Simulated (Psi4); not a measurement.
**B2H4Cl− (SMILES [BH3-]BCl) at DLPNO-MP2/6-311+G(d,p) (density fitting, density fitting for correlation, pno convergence tight)**

What is the energy change on altering one bond length of B2H4Cl− at DLPNO-MP2/6-311+G** (density fitting, density fitting for correlation, pno convergence tight)? 

Program for the calculation: Psi4 1.11.

2 further runs of the same task are left out: 1 that didn't finish, 1 set aside as unsound or not needed.

## 1. The molecule

B2H4Cl−: 7 atoms, total charge -1, spin state singlet. SMILES: `[BH3-]BCl`. The coordinates come from a GFN2-xTB (4 decimals) relaxation.

Bond lengths: B1–B2 1.665 Å, B2–Cl3 1.766 Å, B1–H4 1.240 Å, B1–H5 1.226 Å, B1–H6 1.221 Å, B2–H7 1.200 Å. Angles: B1–B2–Cl3 125.4°, B1–B2–H7 125.8°, Cl3–B2–H7 108.2°, B2–B1–H4 101.6°, B2–B1–H5 113.6°, B2–B1–H6 117.7°, H4–B1–H5 106.0°, H4–B1–H6 107.3°, H5–B1–H6 109.5°.

## 2. A single-point energy at DLPNO-MP2/6-311+G(d,p) (density fitting, density fitting for correlation, pno convergence tight)

File b2clh4.sdf:

```

     RDKit          3D

  7  6  0  0  0  0  0  0  0  0999 V2000
   -0.6526    0.4209   -0.0483 B   0  0  0  0  0  0  0  0  0  0  0  0
    0.8340   -0.3272    0.0040 B   0  0  0  0  0  0  0  0  0  0  0  0
    1.4216   -1.3442    1.3224 Cl  0  0  0  0  0  0  0  0  0  0  0  0
   -1.3450   -0.4389   -0.6121 H   0  0  0  0  0  0  0  0  0  0  0  0
   -0.6798    1.4070   -0.7761 H   0  0  0  0  0  0  0  0  0  0  0  0
   -1.1931    0.6840    1.0146 H   0  0  0  0  0  0  0  0  0  0  0  0
    1.6149   -0.4016   -0.9044 H   0  0  0  0  0  0  0  0  0  0  0  0
  2  1  1  0
  3  2  1  0
  4  1  1  0
  5  1  1  0
  6  1  1  0
  7  2  1  0
M  CHG  1   1  -1
M  END
$$$$
```

File b2clh4_ase.py:

```python
import numpy as np
from ase.calculators.psi4 import Psi4
from ase.io import read

atoms = read('b2clh4.sdf')
calc = Psi4(atoms=atoms, method='dlpno-mp2', basis='6-311+G**', memory='1600MB', num_threads=1, charge=-1, multiplicity=1, label='calc')
calc.psi4.set_options({'freeze_core': True, 'pno_convergence': 'tight', 'scf_type': 'df'})
atoms.calc = calc

print(f'energy: {atoms.get_potential_energy():.6f} eV')
```

Command:

```bash
python b2clh4_ase.py
```

calc.dat:

```text
[...]
  Running in c1 symmetry.
[...]
  Nuclear repulsion =   73.710874250163798
[...]
  Multiplicity = 1
[...]
  Nalpha       = 16
  Nbeta        = 16
[...]
    Number of basis functions: 98
[...]
   @DF-RHF iter   1:  -511.09512302221128   -7.09271e-01   4.39110e-03 ADIIS/DIIS
[...]
    Orbital Energies [Eh]
    ---------------------
    Doubly Occupied:
       1A   -104.649753     2A    -10.379064     3A     -7.846965
       4A     -7.845329     5A     -7.844780     6A     -7.435738
       7A     -7.298199     8A     -0.929965     9A     -0.531270
      10A     -0.444932    11A     -0.356632    12A     -0.309464
      13A     -0.288889    14A     -0.218901    15A     -0.210701
      16A     -0.178545
[...]
  @DF-RHF Final Energy:  -511.23285872800489
   => Energetics <=
    Nuclear Repulsion Energy =             73.7108742501637977
    One-Electron Energy =                -856.3492087897431020
    Two-Electron Energy =                 271.4054758115744335
    Total Energy =                       -511.2328587280048851
[...]
 Multipole Moments:
 ------------------------------------------------------------------------------------
     Multipole            Electronic (a.u.)      Nuclear  (a.u.)        Total (a.u.)
 ------------------------------------------------------------------------------------
 L = 1.  Multiply by 2.5417464519 to convert [e a0] to [Debye]
 Dipole X            :          5.7708279           -3.7382658            2.0325622
 Dipole Y            :         -4.3993660            2.9928578           -1.4065082
 Dipole Z            :          3.9606011           -3.0420518            0.9185493
 Magnitude           :                                                    2.6369124
[...]
  @LMP2 iter   4:  -0.356937945674 -3.219e-07  6.973e-07
[...]
```

The script printed:

```text
energy: -13921.067569 eV
```

It took 2.1 s on 1 thread of Intel Xeon 6975P-C (Granite Rapids), shared host; peak memory 0.26 GiB.

## 3. The distorted shape

File run.py:

```python
import psi4

psi4.set_memory(1600000000)
psi4.set_num_threads(1)
psi4.set_output_file('psi4.out', False)

mol = psi4.geometry("""
-1 1
B     -1.693154     0.944598    -0.084951
B      0.833980    -0.327180     0.003960
Cl     1.421600    -1.344170     1.322400
H     -2.385594     0.084738    -0.648701
H     -1.720434     1.930648    -0.812721
H     -2.233664     1.207638     0.977939
H      1.614890    -0.401560    -0.904370
symmetry c1
""")

psi4.set_options({
    'basis': '6-311+G**',
    'reference': 'rhf',
    'freeze_core': True,
    'pno_convergence': 'tight',
    'scf_type': 'df',
})

energy_value, wavefunction = psi4.energy("dlpno-mp2", return_wfn=True)
print(f'dlpno-mp2 energy: {energy_value:.10f} Eh')
```

Command:

```bash
python run.py
```

psi4.out:

```text
[...]
  Running in c1 symmetry.
[...]
  Nuclear repulsion =   63.446704608596079
[...]
  Multiplicity = 1
[...]
  Nalpha       = 16
  Nbeta        = 16
[...]
    Number of basis functions: 98
[...]
   @DF-RHF iter   1:  -510.99269060374394   -1.06048e+00   3.84036e-03 DIIS/ADIIS
[...]
    Orbital Energies [Eh]
    ---------------------
    Doubly Occupied:
       1A   -104.660110     2A    -10.389009     3A     -7.856851
       4A     -7.855247     5A     -7.854590     6A     -7.471633
       7A     -7.407902     8A     -0.937949     9A     -0.498820
      10A     -0.484661    11A     -0.359073    12A     -0.314431
      13A     -0.295591    14A     -0.261410    15A     -0.250611
      16A     -0.095095
[...]
  @DF-RHF Final Energy:  -511.14030110347676
   => Energetics <=
    Nuclear Repulsion Energy =             63.4467046085960789
    One-Electron Energy =                -835.1880462334725053
    Two-Electron Energy =                 260.6010405213996819
    Total Energy =                       -511.1403011034767587
[...]
 Multipole Moments:
 ------------------------------------------------------------------------------------
     Multipole            Electronic (a.u.)      Nuclear  (a.u.)        Total (a.u.)
 ------------------------------------------------------------------------------------
 L = 1.  Multiply by 2.5417464519 to convert [e a0] to [Debye]
 Dipole X            :          7.5160926           -5.4506411            2.0654515
 Dipole Y            :         -5.3819419            3.8544357           -1.5275061
 Dipole Z            :          3.9947649           -3.1022253            0.8925396
 Magnitude           :                                                    2.7195573
[...]
  @LMP2 iter   4:  -0.346786632186 -4.421e-07  9.464e-07
[...]
```

Standard output:

```text
dlpno-mp2 energy: -511.4870920375 Eh
```

Wall time 1.9 s (1 thread of Intel Xeon 6975P-C (Granite Rapids), shared host); peak memory 0.24 GiB.

## 4. Outcome

Level: DLPNO-MP2/6-311+G** (density fitting, density fitting for correlation, pno convergence tight), 7 core orbitals frozen.

| quantity | value |
| --- | --- |
| first shape: total energy | -511.58980 Eh |
| first shape: HOMO energy (Hartree–Fock orbitals) | -4.86 eV |
| first shape: LUMO energy (Hartree–Fock orbitals) | 4.74 eV |
| first shape: HOMO–LUMO gap (to an unbound level, set by the basis) | 9.60 eV |
| first shape: correlation energy (7 core orbitals frozen) | -356.9 mEh |
| distorted shape: total energy | -511.48709 Eh |
| distorted shape: HOMO energy (Hartree–Fock orbitals) | -2.59 eV |
| distorted shape: LUMO energy (Hartree–Fock orbitals) | 4.71 eV |
| distorted shape: HOMO–LUMO gap (to an unbound level, set by the basis) | 7.30 eV |
| distorted shape: correlation energy (7 core orbitals frozen) | -346.8 mEh |
| energy change with the B1–B2 bond stretched from 1.665 to 2.831 Å | 2.795 eV |

In words: With the B1–B2 bond stretched from 1.665 to 2.831 Å the energy rises by 2.79 eV (270 kJ/mol). The first shape isn't relaxed at this level, so the change isn't measured from a minimum.
